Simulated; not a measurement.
Born–Oppenheimer molecular dynamics of F$_{2}$H$_{2}$Si (5 atoms, charge 0, multiplicity 1). It starts from a relaxed structure.

Computed with an electronic-structure code, RKS PBE/def2-SVP.

| Item | Value |
| --- | --- |
| ensemble | NVE (velocity Verlet) |
| time step | 0.5 fs |
| steps asked | 500 |
| starting velocities drawn for | 500 K |
| seed | 332692 |

Frames 5 fs apart, positions in Å, forces in eV/Å.

Velocities at 160.0 fs (Å/ps):

```
Si 1.78 0.28 3.27
F -5.27 -0.52 0.40
F 1.31 0.15 -5.95
H 14.06 4.46 0.58
H 10.88 -5.08 12.86
```

```xyz
5
Properties=species:S:1:pos:R:3:forces:R:3 time_fs=160.0 energy_less_start_eV=0.082 T=289
Si -0.046 -0.010 -0.013 0.86 1.05 -1.17
F 0.023 0.010 1.587 -0.15 -0.37 0.94
F 1.523 -0.001 -0.518 -0.58 0.08 0.11
H -0.728 1.298 -0.378 0.18 -0.41 -0.06
H -0.626 -1.208 -0.648 -0.30 -0.35 0.18
5
Properties=species:S:1:pos:R:3:forces:R:3 time_fs=165.0 energy_less_start_eV=0.054 T=360
Si -0.033 -0.005 -0.002 1.03 -0.03 -1.32
F -0.004 0.005 1.595 -0.01 -0.24 1.06
F 1.526 0.001 -0.547 -0.60 0.05 0.29
H -0.650 1.284 -0.386 -0.23 0.12 -0.22
H -0.610 -1.267 -0.565 -0.18 0.11 0.20
5
Properties=species:S:1:pos:R:3:forces:R:3 time_fs=170.0 energy_less_start_eV=0.026 T=433
Si -0.011 0.001 -0.002 0.20 -0.41 -0.45
F -0.032 -0.002 1.616 0.16 0.01 0.31
F 1.521 0.002 -0.572 -0.18 -0.02 0.25
H -0.617 1.283 -0.442 -0.20 0.04 -0.12
H -0.637 -1.306 -0.440 0.03 0.39 0.00
5
Properties=species:S:1:pos:R:3:forces:R:3 time_fs=175.0 energy_less_start_eV=0.074 T=309
Si 0.011 0.004 -0.005 -0.85 0.39 0.68
F -0.057 -0.010 1.641 0.39 0.28 -0.57
F 1.515 0.004 -0.594 0.42 -0.08 0.12
H -0.626 1.283 -0.520 0.11 -0.39 0.19
H -0.666 -1.272 -0.319 -0.08 -0.20 -0.41
5
Properties=species:S:1:pos:R:3:forces:R:3 time_fs=180.0 energy_less_start_eV=0.137 T=146
Si 0.027 0.008 -0.003 -1.35 -0.57 1.24
F -0.077 -0.014 1.659 0.57 0.42 -1.06
F 1.513 0.004 -0.615 0.69 -0.11 0.12
H -0.621 1.215 -0.564 -0.10 0.29 0.08
H -0.703 -1.266 -0.286 0.19 -0.02 -0.39
5
Properties=species:S:1:pos:R:3:forces:R:3 time_fs=185.0 energy_less_start_eV=0.138 T=144
Si 0.032 0.009 0.009 -1.20 -0.72 0.52
F -0.090 -0.013 1.665 0.60 0.37 -0.99
F 1.520 0.004 -0.633 0.32 -0.07 0.41
H -0.633 1.199 -0.583 -0.03 0.27 0.21
H -0.699 -1.266 -0.342 0.31 0.15 -0.14
5
Properties=species:S:1:pos:R:3:forces:R:3 time_fs=190.0 energy_less_start_eV=0.116 T=201
Si 0.027 0.004 0.024 -0.34 0.26 -0.76
F -0.095 -0.008 1.658 0.51 0.17 -0.43
F 1.530 0.002 -0.647 -0.33 0.02 0.79
H -0.649 1.238 -0.550 0.21 -0.21 0.41
H -0.630 -1.243 -0.435 -0.05 -0.24 0.00
5
Properties=species:S:1:pos:R:3:forces:R:3 time_fs=195.0 energy_less_start_eV=0.124 T=180
Si 0.019 0.000 0.034 0.55 -0.24 -1.54
F -0.094 0.000 1.646 0.42 -0.10 0.30
F 1.536 0.000 -0.650 -0.72 0.11 0.99
H -0.629 1.247 -0.434 -0.12 0.21 0.00
H -0.565 -1.260 -0.525 -0.14 0.02 0.26
5
Properties=species:S:1:pos:R:3:forces:R:3 time_fs=200.0 energy_less_start_eV=0.142 T=135
Si 0.015 -0.005 0.031 0.54 0.02 -1.51
F -0.088 0.007 1.637 0.42 -0.33 0.61
F 1.534 0.000 -0.642 -0.66 0.14 0.87
H -0.629 1.292 -0.314 -0.09 0.00 -0.28
H -0.534 -1.276 -0.557 -0.21 0.18 0.31
5
Properties=species:S:1:pos:R:3:forces:R:3 time_fs=205.0 energy_less_start_eV=0.125 T=177
Si 0.016 -0.009 0.016 -0.14 0.94 -0.37
F -0.076 0.009 1.635 0.45 -0.41 0.26
F 1.523 0.002 -0.622 -0.15 0.10 0.49
H -0.646 1.330 -0.258 0.15 -0.47 -0.39
H -0.554 -1.262 -0.523 -0.32 -0.17 0.01
5
Properties=species:S:1:pos:R:3:forces:R:3 time_fs=210.0 energy_less_start_eV=0.080 T=295
Si 0.015 -0.008 -0.003 -0.91 -0.04 0.77
F -0.059 0.006 1.637 0.44 -0.30 -0.32
F 1.511 0.004 -0.597 0.56 0.00 0.04
H -0.641 1.284 -0.294 -0.13 0.19 -0.48
H -0.640 -1.271 -0.480 0.04 0.15 -0.01
5
Properties=species:S:1:pos:R:3:forces:R:3 time_fs=215.0 energy_less_start_eV=0.044 T=386
Si 0.006 -0.005 -0.015 -1.41 0.00 1.03
F -0.036 0.000 1.634 0.30 -0.05 -0.68
F 1.506 0.007 -0.571 0.87 -0.11 -0.17
H -0.656 1.262 -0.436 0.01 0.04 -0.13
H -0.719 -1.253 -0.440 0.24 0.12 -0.06
```

Of the whole run (250 fs, mean temperature of the second half 238 K): The conserved energy stayed within 0.044 meV per atom of its start (net change 0.042 meV per atom), so the integration is sound. The temperature averaged 0.48 of the 500 K drawn at the start: a run that starts near a minimum puts about half its kinetic energy into the potential. A run of 0.25 ps of so small a system gives no equilibrium averages.

The run took 8.4 min on 1 thread of Arm Neoverse V1, with other jobs on the host, peak memory 0.094 GiB.
